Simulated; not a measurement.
The volume per atom in a series of structures.

Cell A: RuSi (CsCl type, Pm-3m), 2 atoms in the cell; this is a cell whose start was taken from, or built on, an entry of a structure database, and that this text hasn't matched to a measured one; spin state with PBE: run without spin, k-point mesh 12×12×12 on the run's own vectors.
```xyz
2
Lattice="2.9366 0.0000 0.0000 0.0000 2.9366 0.0000 0.0000 0.0000 2.9366" Properties=species:S:1:pos:R:3 pbc="T T T"
Si     1.4683     1.4683     1.4683
Ru     0.0000     0.0000     0.0000
```

Cell B: RuSi (P2₁3), 8 atoms in the cell; spin state with PBE: run without spin, k-point mesh 8×8×8 on the run's own vectors.
```xyz
8
Lattice="4.7366 0.0000 0.0000 0.0000 4.7366 0.0000 0.0000 0.0000 4.7366" Properties=species:S:1:pos:R:3 pbc="T T T"
Si     0.7698     1.5985     3.1380
Si     1.5985     3.1380     0.7698
Si     3.1380     0.7698     1.5985
Si     3.9668     3.9668     3.9668
Ru     4.1255     2.9794     1.7572
Ru     2.9794     1.7572     4.1255
Ru     1.7572     4.1255     2.9794
Ru     0.6111     0.6111     0.6111
```

Plane-wave PAW calculations with the program, its default PAW set. Each column's cells are at rest at that level. Cells are local rest points, mostly with their start's symmetry. The meshes named are those of the closing points.

Values (Å³):

| system | PBE | r2SCAN (own geometry) |
|---|---|---|
| A | 12.66 | 12.35 |
| B | 13.28 | 13.02 |

With PBE the value of B exceeds that of A by 0.62 Å³. With r2SCAN (own geometry) the value of B exceeds that of A by 0.67 Å³.
